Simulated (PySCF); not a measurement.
**C5H9N (SMILES [C-]#[N+]C(C)(C)C) at 3 levels**

We compute a comparison of 3 runs (HF/STO-3G, HF/def2-SVP, B3LYP/6-31G*) of C5H9N. Input form: a Python script.

The calculation is run with PySCF 2.14.0.

## (1) The structure to begin with

C5H9N has 15 atoms, charge 0, and is taken as a singlet. SMILES: `[C-]#[N+]C(C)(C)C`. Geometry: relaxed at GFN2-xTB.

Bond lengths: C1–N2 1.163 Å, N2–C3 1.411 Å, C3–C4 1.532 Å, C3–C5 1.532 Å, C3–C6 1.532 Å, C4–H7 1.088 Å, C4–H8 1.087 Å, C4–H9 1.088 Å, C5–H10 1.088 Å, C5–H11 1.087 Å, C5–H12 1.088 Å, C6–H13 1.088 Å, C6–H14 1.087 Å, C6–H15 1.088 Å. Some angles: C1–N2–C3 179.8°, N2–C3–C4 108.2°, N2–C3–C5 108.2°, N2–C3–C6 108.1°, C4–C3–C5 110.7°, C4–C3–C6 110.7°, C5–C3–C6 110.7°, C3–C4–H7 110.4°, C3–C4–H8 109.9°, C3–C4–H9 110.4°.

## (2) Energy and forces at HF/STO-3G (run 1)

calc.py reads:

```python
# [C-]#[N+]C(C)(C)C
import pyscf.grad
from pyscf import gto

mol = gto.M(
    atom=[
    ('C', (2.152810, -0.392780, 1.682650)),
    ('N', (1.244660, -0.227070, 0.975980)),
    ('C', (0.145560, -0.026780, 0.114180)),
    ('C', (-0.966900, -0.995390, 0.526610)),
    ('C', (0.604410, -0.306530, -1.319980)),
    ('C', (-0.317390, 1.425940, 0.261850)),
    ('H', (-0.622930, -2.024410, 0.445250)),
    ('H', (-1.831290, -0.862740, -0.119200)),
    ('H', (-1.266320, -0.812890, 1.556410)),
    ('H', (0.958750, -1.331120, -1.412010)),
    ('H', (-0.223090, -0.158520, -2.009140)),
    ('H', (1.415230, 0.364290, -1.596310)),
    ('H', (-0.616420, 1.626270, 1.288650)),
    ('H', (-1.164650, 1.612930, -0.393070)),
    ('H', (0.487580, 2.108800, -0.001870)),
],
    max_memory=1860,
    verbose=4,
    spin=0,
    basis='sto-3g',
)

myscf = mol.RHF()
myscf.conv_tol = 1e-10
myscf.kernel()
if not myscf.converged:
    myscf = myscf.newton().run(myscf.mo_coeff, myscf.mo_occ)

e_final = myscf.e_tot
print(f'total energy: {e_final:.8f} hartree')
grad = myscf.Gradients().kernel()
myscf.analyze()
```

Run with:

```console
$ OMP_NUM_THREADS=1 python calc.py
```

Standard output:

```text
PySCF version 2.14.0

[... 83 lines left out ...]
One-electron Energy =                 -793.314058906002401
[... 7 lines left out ...]
MO #3   energy= -11.0578094068742  occ= 2
[... 5 lines left out ...]
MO #9   energy= -0.92143940234857  occ= 2
[... 5 lines left out ...]
MO #15  energy= -0.540389852495514 occ= 2
[... 5 lines left out ...]
MO #21  energy= -0.388850600963529 occ= 2
[... 5 lines left out ...]
MO #27  energy= 0.603111629351684  occ= 0
[... 5 lines left out ...]
MO #33  energy= 0.73496886951703   occ= 0
[... 5 lines left out ...]
MO #39  energy= 1.295407853145     occ= 0
[... 57 lines left out ...]
Dipole moment(X, Y, Z, Debye): -2.39068,  0.43585, -1.87152
```

It took 7.5 s on 1 thread of Intel Xeon at 2.50GHz (Skylake/Cascade Lake), shared host; peak memory 0.12 GiB.

## (3) Energy and gradient at HF/def2-SVP (run 2)

job.py reads:

```python
from pyscf import gto

mol = gto.M(
    atom='''
C    2.152810  -0.392780   1.682650
N    1.244660  -0.227070   0.975980
C    0.145560  -0.026780   0.114180
C   -0.966900  -0.995390   0.526610
C    0.604410  -0.306530  -1.319980
C   -0.317390   1.425940   0.261850
H   -0.622930  -2.024410   0.445250
H   -1.831290  -0.862740  -0.119200
H   -1.266320  -0.812890   1.556410
H    0.958750  -1.331120  -1.412010
H   -0.223090  -0.158520  -2.009140
H    1.415230   0.364290  -1.596310
H   -0.616420   1.626270   1.288650
H   -1.164650   1.612930  -0.393070
H    0.487580   2.108800  -0.001870
''',
    max_memory=1860,
    verbose=3,
    basis='def2-svp',
)

mf = mol.RHF()
mf.conv_tol = 1e-10
mf.kernel()
if not mf.converged:
    mf = mf.newton().run(mf.mo_coeff, mf.mo_occ)

e_final = mf.e_tot
print(f'total energy: {e_final:.8f} hartree')
grad = mf.nuc_grad_method().kernel()
mf.analyze()
```

Run with:

```console
$ OMP_NUM_THREADS=1 python job.py
```

Standard output:

```text
converged SCF energy = -248.824000302974
[... 18 lines left out ...]
MO #9   energy= -0.950270373374035 occ= 2
[... 14 lines left out ...]
MO #24  energy= 0.157199819909821  occ= 0
[... 14 lines left out ...]
MO #39  energy= 0.424477072698616  occ= 0
[... 14 lines left out ...]
MO #54  energy= 0.889616713152     occ= 0
[... 14 lines left out ...]
MO #69  energy= 1.33488960680197   occ= 0
[... 14 lines left out ...]
MO #84  energy= 1.95027819953642   occ= 0
[... 14 lines left out ...]
MO #99  energy= 2.23558250478928   occ= 0
[... 14 lines left out ...]
MO #114 energy= 2.8187269616829    occ= 0
[... 14 lines left out ...]
MO #129 energy= 4.08906773928056   occ= 0
[... 16 lines left out ...]
Dipole moment(X, Y, Z, Debye): -2.88299,  0.52552, -2.25650
```

It took 60 s on 1 thread of Intel Xeon at 2.50GHz (Skylake/Cascade Lake), shared host; peak memory 0.38 GiB.

## (4) Energy and gradient at B3LYP/6-31G(d) (spherical functions) (run 3)

job.py reads:

```python
# [C-]#[N+]C(C)(C)C
import pyscf.grad
from pyscf import gto, dft

mol = gto.M(
    atom='''
C      4.068221    -0.742247     3.179748
N      2.352067    -0.429100     1.844335
C      0.275069    -0.050607     0.215769
C     -1.827176    -1.881014     0.995149
C      1.142169    -0.579258    -2.494401
C     -0.599780     2.694636     0.494825
H     -1.177167    -3.825580     0.841401
H     -3.460637    -1.630342    -0.225255
H     -2.392998    -1.536139     2.941189
H      1.811775    -2.515452    -2.668312
H     -0.421579    -0.299559    -3.796724
H      2.674397     0.688408    -3.016589
H     -1.164865     3.073205     2.435196
H     -2.200870     3.047996    -0.742795
H      0.921393     3.985054    -0.003534
''',
    basis='6-31g*',
    charge=0,
    max_memory=1860,
    spin=0,
    verbose=3,
    unit='bohr',
)

mf = dft.RKS(mol, xc='b3lyp')
mf.grids.level = 5
mf.conv_tol = 1e-10
mf.kernel()
if not mf.converged:
    mf = mf.newton().run(mf.mo_coeff, mf.mo_occ)

energy = mf.e_tot
print('Final energy', energy)
grad = mf.Gradients().kernel()
mf.analyze()
```

Run with:

```console
$ OMP_NUM_THREADS=1 python job.py
```

Standard output:

```text
converged SCF energy = -250.659040596273
[... 15 lines left out ...]
MO #6   energy= -10.1833913605225  occ= 2
[... 11 lines left out ...]
MO #18  energy= -0.384993300918642 occ= 2
[... 11 lines left out ...]
MO #30  energy= 0.153021483035449  occ= 0
[... 11 lines left out ...]
MO #42  energy= 0.504072426254599  occ= 0
[... 11 lines left out ...]
MO #54  energy= 0.844156074833118  occ= 0
[... 11 lines left out ...]
MO #66  energy= 1.00752426115315   occ= 0
[... 11 lines left out ...]
MO #78  energy= 1.70644516708824   occ= 0
[... 11 lines left out ...]
MO #90  energy= 2.24182245063384   occ= 0
[... 11 lines left out ...]
MO #102 energy= 3.45450188563158   occ= 0
[... 16 lines left out ...]
Dipole moment(X, Y, Z, Debye): -2.91800,  0.53204, -2.28287
```

It took 2.1 min on 1 thread of Intel Xeon at 2.50GHz (Skylake/Cascade Lake), shared host; peak memory 1.1 GiB.

## (5) Overview of the runs

```
run                               level  integration grid  energy (Eh)  dipole moment (D)  HOMO energy (eV)  LUMO energy (eV)  wall time
  1                           HF/STO-3G                 –  -245.978075               3.07            -10.12             10.32      7.5 s
  2                         HF/def2-SVP                 –  -248.824000               3.70            -12.37              4.28       60 s
  3  B3LYP/6-31G* (spherical functions)                 5  -250.659041               3.74             -7.77              1.31    2.1 min
```

## (6) Outcome

| quantity | value |
| --- | --- |
| run 3: total energy | -250.65904 Eh |
| run 3: dipole moment | 3.74 D |
| run 3: HOMO energy | -7.77 eV |
| run 3: LUMO energy | 1.31 eV |
| run 3: HOMO–LUMO gap | 9.07 eV |
| run 3: largest force on an atom | 1.756 eV/Å |

In words: The dipole moment (its size) runs from 3.07 D (HF/STO-3G) to 3.74 D (B3LYP/6-31G*). The two ends differ in method and basis. The HOMO–LUMO gap runs from 9.07 eV (B3LYP/6-31G*) to 20.44 eV (HF/STO-3G). In run 1 the basis is minimal, so the values are rough. All runs together took 3.2 min, the longest 2.1 min.
